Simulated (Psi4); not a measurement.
# UOMP2/def2-SVPD (density fitting for correlation) run of CH5BN (SMILES B[N]C)

What is the vertical doublet–quartet gap of CH5BN at UOMP2/def2-SVPD (density fitting for correlation)? 

The results are computed with Psi4 1.11.

1 further run of the same task is left out (set aside as unsound or not needed).

### Step 1. Starting point

CH5BN has 8 atoms, charge 0, and is taken as a doublet. SMILES: `B[N]C`. Geometry: relaxed at PBE0-D4/def2-TZVP.

Bond lengths: B1–N2 1.332 Å, N2–C3 1.390 Å, B1–H4 1.210 Å, B1–H5 1.203 Å, C3–H6 1.096 Å, C3–H7 1.096 Å, C3–H8 1.102 Å. Angles: B1–N2–C3 164.6°, N2–B1–H4 118.7°, N2–B1–H5 121.1°, N2–C3–H6 112.2°, N2–C3–H7 112.2°, N2–C3–H8 109.0°, H4–B1–H5 120.3°, H6–C3–H7 109.2°, H6–C3–H8 107.0°, H7–C3–H8 107.0°.

### Step 2. A single-point energy at UOMP2/def2-SVPD (density fitting for correlation)

Input file ch5bn.json:

```json
{
 "schema_name": "qcschema_input",
 "schema_version": 1,
 "molecule": {
  "schema_name": "qcschema_molecule",
  "schema_version": 2,
  "symbols": ["B", "N", "C", "H", "H", "H", "H", "H"],
  "geometry": [-0.7065686, 2.07132881, -1.82358571, 0.11054898, 0.52080852, -0.01644062, 0.64175099, -1.57962207, 1.46793925, -1.90446599, 1.19487383, -3.56288964, -0.27023084, 4.30177255, -1.7415716, -0.1821696, -1.42674322, 3.36106689, 2.67623014, -1.92411914, 1.63518002, -0.19086234, -3.26658058, 0.57523263],
  "molecular_charge": 0,
  "molecular_multiplicity": 2,
  "fix_symmetry": "c1",
  "fix_com": true,
  "fix_orientation": true
 },
 "driver": "energy",
 "model": {
  "method": "omp2",
  "basis": "def2-SVPD"
 },
 "keywords": {
  "reference": "uhf",
  "puream": true,
  "e_convergence": 1e-09,
  "d_convergence": 1e-08,
  "scf_type": "pk",
  "num_frozen_docc": 3,
  "maxiter": 100
 }
}
```

Command:

```sh
$ psi4 --qcschema ch5bn.json -n 1 --memory 2200MB
```

stdout, shortened:

```text
[...]
  Running in c1 symmetry.
[...]
  Nuclear repulsion =   63.858645296289914
[...]
  Multiplicity = 2
[...]
  Nalpha       = 12
  Nbeta        = 11
[...]
    Number of basis functions: 100
[...]
   @UHF iter   1:  -119.68252752987095   -8.13514e-01   3.39542e-03 DIIS/ADIIS
[...]
   @UHF iter  16:  -119.79549871144182   -2.51532e-12   4.94312e-09 DIIS
[...]
   @S^2 Observed:                7.796016686E-01
[...]
    Orbital Energies [Eh]
    ---------------------
    Alpha Occupied:
       1A    -15.594128     2A    -11.284651     3A     -7.588969
       4A     -1.218955     5A     -0.934682     6A     -0.709683
       7A     -0.665447     8A     -0.630291     9A     -0.577207
      10A     -0.531237    11A     -0.437129    12A     -0.405487
    Alpha Virtual:
      13A      0.082358    14A      0.114368    15A      0.142062
      16A      0.170452    17A      0.182227    18A      0.199733
      19A      0.202136    20A      0.205545    21A      0.221293
      22A      0.243397    23A      0.261000    24A      0.270476
      25A      0.274181    26A      0.282315    27A      0.351129
[...]
  @UHF Final Energy:  -119.79549871144182
   => Energetics <=
    Nuclear Repulsion Energy =             63.8586452962899145
    One-Electron Energy =                -286.9392326893528207
    Two-Electron Energy =                 103.2850886816210760
    Total Energy =                       -119.7954987114418230
  UHF NO Occupations:
  HONO-2 :   10  A 1.9967079
  HONO-1 :   11  A 1.9927760
  HONO-0 :   12  A 1.0000000
  LUNO+0 :   13  A 0.0072240
  LUNO+1 :   14  A 0.0032921
[...]
 Multipole Moments:
 ------------------------------------------------------------------------------------
     Multipole            Electronic (a.u.)      Nuclear  (a.u.)        Total (a.u.)
 ------------------------------------------------------------------------------------
 L = 1.  Multiply by 2.5417464519 to convert [e a0] to [Debye]
 Dipole X            :         -1.0283521            1.2200072            0.1916551
 Dipole Y            :         -4.0211663            3.4037747           -0.6173916
 Dipole Z            :          0.6536479           -0.1583591            0.4952888
 Magnitude           :                                                    0.8143802
[...]
	Warning: cc_lambda option is changed to TRUE
	For this residual convergence, default PCG convergence is:     1.00e-07
[...]
	DF-SCS-MP2 Total Energy (a.u.)     :  -120.18158533110528
	DF-SOS-MP2 Total Energy (a.u.)     :  -120.18286652389806
[...]
	DF-SCS-OMP2 Total Energy (a.u.)    :  -120.18918216171956
	DF-SOS-OMP2 Total Energy (a.u.)    :  -120.15760807429457
	DF-SCS(N)-OMP2 Total Energy (a.u.) :  -119.94772529290705
[...]
	DF-OMP2 Total Energy (a.u.)        :  -120.18956467640625
[...]
```

The result, in JSON:

```text
{
 "driver": "energy",
 "model": {
  "method": "omp2",
  "basis": "def2-SVPD"
 },
 "success": true,
 "return_result": -120.18956467640625,
 "properties": {
  "calcinfo_nbasis": 100,
  "calcinfo_nmo": 100,
  "calcinfo_nalpha": 12,
  "calcinfo_nbeta": 11,
  "calcinfo_natom": 8,
  "nuclear_repulsion_energy": 63.858645296289914,
  "return_energy": -120.18956467640625,
  "scf_one_electron_energy": -286.9392326893528,
  "scf_two_electron_energy": 103.28508868162108,
  "scf_dipole_moment": [0.191655117929729, -0.6173916151114525, 0.495288781625419],
  "scf_total_energy": -119.79549871144182,
  "scf_iterations": 16,
  "mp2_same_spin_correlation_energy": -0.08554899372701447,
  "mp2_opposite_spin_correlation_energy": -0.2979752403509438,
  "mp2_singles_energy": 0.0,
  "mp2_doubles_energy": -0.38352423407795827,
  "mp2_correlation_energy": -0.383524234077953,
  "mp2_total_energy": -120.17902294551978
 }
}
```

It took 73 s on 1 thread of Intel Xeon Platinum 8175M at 2.50GHz (Skylake/Cascade Lake), shared host; peak memory 0.38 GiB.

### Step 3. The quartet, same level

Input file calc.inp:

```
memory 2.2 GB

molecule geom {
  0 4
  B
  N 1 1.332179
  C 2 1.38977 1 164.57208
  H 1 1.20999 2 118.68565 3 0.2536
  H 1 1.203456 4 120.25709 2 -179.9902
  H 3 1.095557 2 112.16523 1 -118.63753
  H 3 1.095506 6 109.23966 2 125.02563
  H 3 1.101909 7 107.02394 6 -115.53757
  symmetry c1
}

set globals {
  basis def2-SVPD
  reference uhf
  puream true
  e_convergence 1e-09
  d_convergence 1e-08
  scf_type pk
  num_frozen_docc 3
  maxiter 100
}

energy('omp2')
```

Command:

```sh
$ psi4 calc.inp calc.out -n 1
```

calc.out, shortened:

```text
[...]
  Running in c1 symmetry.
[...]
  Nuclear repulsion =   63.858630363550844
[...]
  Multiplicity = 4
[...]
  Nalpha       = 13
  Nbeta        = 10
[...]
    Number of basis functions: 100
[...]
   @UHF iter   1:  -119.45997404456573   -5.90962e-01   3.44106e-03 ADIIS/DIIS
[...]
   @UHF iter  15:  -119.61418263872645   -5.40012e-12   5.90991e-09 DIIS
[...]
   @S^2 Observed:                3.785642768E+00
[...]
  @UHF Final Energy:  -119.61418263872645
   => Energetics <=
    Nuclear Repulsion Energy =             63.8586303635508443
    One-Electron Energy =                -285.8297772137848369
    Two-Electron Energy =                 102.3569642115075453
    Total Energy =                       -119.6141826387264473
  UHF NO Occupations:
  HONO-2 :   11  A 1.0000000
  HONO-1 :   12  A 1.0000000
  HONO-0 :   13  A 1.0000000
  LUNO+0 :   14  A 0.0079274
  LUNO+1 :   15  A 0.0037409
[...]
 Multipole Moments:
 ------------------------------------------------------------------------------------
     Multipole            Electronic (a.u.)      Nuclear  (a.u.)        Total (a.u.)
 ------------------------------------------------------------------------------------
 L = 1.  Multiply by 2.5417464519 to convert [e a0] to [Debye]
 Dipole X            :          0.0000759           -0.0008773           -0.0008015
 Dipole Y            :          0.6688052           -0.9056601           -0.2368550
 Dipole Z            :          0.2032873            2.2256113            2.4288985
 Magnitude           :                                                    2.4404198
[...]
	Warning: cc_lambda option is changed to TRUE
	For this residual convergence, default PCG convergence is:     1.00e-07
[...]
	DF-SCS-MP2 Total Energy (a.u.)     :  -119.96732824963165
	DF-SOS-MP2 Total Energy (a.u.)     :  -119.96722909163806
[...]
	DF-SCS-OMP2 Total Energy (a.u.)    :  -119.97627159824226
	DF-SOS-OMP2 Total Energy (a.u.)    :  -119.94645289674868
	DF-SCS(N)-OMP2 Total Energy (a.u.) :  -119.75869090477740
[...]
	DF-OMP2 Total Energy (a.u.)        :  -119.97837487819945
[...]
```

Wall time 74 s (1 thread of Intel Xeon Platinum 8175M at 2.50GHz (Skylake/Cascade Lake), shared host); peak memory 0.38 GiB.

### Step 4. Results

Level: UOMP2/def2-SVPD (density fitting for correlation), 3 core orbitals frozen.

```
                                                           quantity          value
                                              doublet: total energy  -120.18956 Eh
doublet: HOMO energy (Hartree–Fock orbitals) (highest over α and β)      -10.67 eV
 doublet: LUMO energy (Hartree–Fock orbitals) (lowest over α and β)        2.09 eV
               doublet: correlation energy (3 core orbitals frozen)     -394.1 mEh
                         doublet: ⟨S²⟩ of the reference determinant          0.780
                                              quartet: total energy  -119.97837 Eh
quartet: HOMO energy (Hartree–Fock orbitals) (highest over α and β)       -4.84 eV
 quartet: LUMO energy (Hartree–Fock orbitals) (lowest over α and β)        0.23 eV
               quartet: correlation energy (3 core orbitals frozen)     -364.2 mEh
                         quartet: ⟨S²⟩ of the reference determinant          3.786
                   vertical energy of the quartet above the doublet       5.747 eV
```

**Reading.** At this shape the quartet lies 5.75 eV (133 kcal/mol) above the doublet.
